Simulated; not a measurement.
The input, for the program:

```yaml
crystal:
  periodic: [false, false, false]
  atoms:
    - {symbol: B, position_ang: [0.000000, 0.000000, -0.976964]}
    - {symbol: B, position_ang: [0.000000, 0.000000, 0.578505]}
    - {symbol: Si, position_ang: [0.000000, 0.000000, 2.553858]}
    - {symbol: H, position_ang: [0.000000, 0.000000, -2.155400]}
basis:
  gaussian: {orbitals: STO-3G}
magnetization: {spin_polarized: false, initial_magnetization: 1}
correlation: {method: bccd, electrons: all}
accuracy: high
scf: {lower_state_search: off}
```

```sh
$ dft run in.yaml --threads 1 --pin off --events-out ev --progress --plain --max-ram 2393MiB
```

Output:

```
these checks for a lower state are left out or cut short: stability, starts, cluster_reference, orbital_swaps, neighbouring_geometries, increment
342 factors; integrals over basis functions are off by at most 9.7e-9 eV
mean field evaluation 1: about -9104.5149 eV, gradient 1.6e1 eV
mean field evaluation 2: about -9104.5175 eV, gradient 1.6e1 eV
mean field evaluation 4: about -9105.7327 eV, gradient 5.9e0 eV
mean field evaluation 8: about -9105.9458 eV, gradient 4.9e-1 eV
mean field evaluation 16: about -9106.0390 eV, gradient 4.3e-2 eV
mean field -9106.03918562 eV, -334.6407677766 hartree, gradient 3.3e-8 eV, S^2 0.750000; 0 other end points of the search recorded, 0 dependent functions left out
reference -9106.03918562 eV, -334.6407677766 hartree; 13, 12 occupied and 7, 8 virtual orbitals, 342 factors
second order -3.94522640 eV of doubles, -0.01432380 eV of singles
cycle   1  -4.38222455 eV  change   -5.8e-1 eV  update   1.1e-1
cycle   2  -4.74150116 eV  change   -3.6e-1 eV  update   5.5e-2
cycle   3  -4.82988980 eV  change   -8.8e-2 eV  update   3.5e-2
cycle   4  -4.81737967 eV  change    1.3e-2 eV  update   2.4e-2
cycle   5  -4.81830133 eV  change   -9.2e-4 eV  update   1.7e-2
...
cycle  32  -4.84044745 eV  change    2.6e-7 eV  update   1.5e-7
cycle  33  -4.84044748 eV  change   -2.8e-8 eV  update   1.1e-7
cycle  34  -4.84044742 eV  change    6.4e-8 eV  update   8.0e-8
cycle  35  -4.84044741 eV  change    4.6e-9 eV  update   6.3e-8
cycle  36  -4.84044744 eV  change   -2.4e-8 eV  update   4.5e-8
cycle  37  -4.84044743 eV  change    4.1e-9 eV  update   2.7e-8
cycle  38  -4.84044745 eV  change   -2.2e-8 eV  update   1.3e-8
cycle  39  -4.84044746 eV  change   -3.2e-9 eV  update   6.7e-9
cycle  40  -4.84044745 eV  change    2.8e-9 eV  update   4.0e-9
cycle  41  -4.84044745 eV  change    1.7e-9 eV  update   2.7e-9
WARN: these amplitudes may be one of several solutions (largest doubles amplitude 0.20, level shift 0.71 eV)
Total energy: -9110.87963307 eV, -334.8186509395 hartree
Checks for a lower state left out: stability, starts, cluster_reference, orbital_swaps, neighbouring_geometries, increment
```

The singles that turn the determinant into the Brueckner one have T1 = 0.057.

Ran on 1 thread of Arm Neoverse V2, shared host: 0.9 s wall, 0.08 GiB peak host memory.
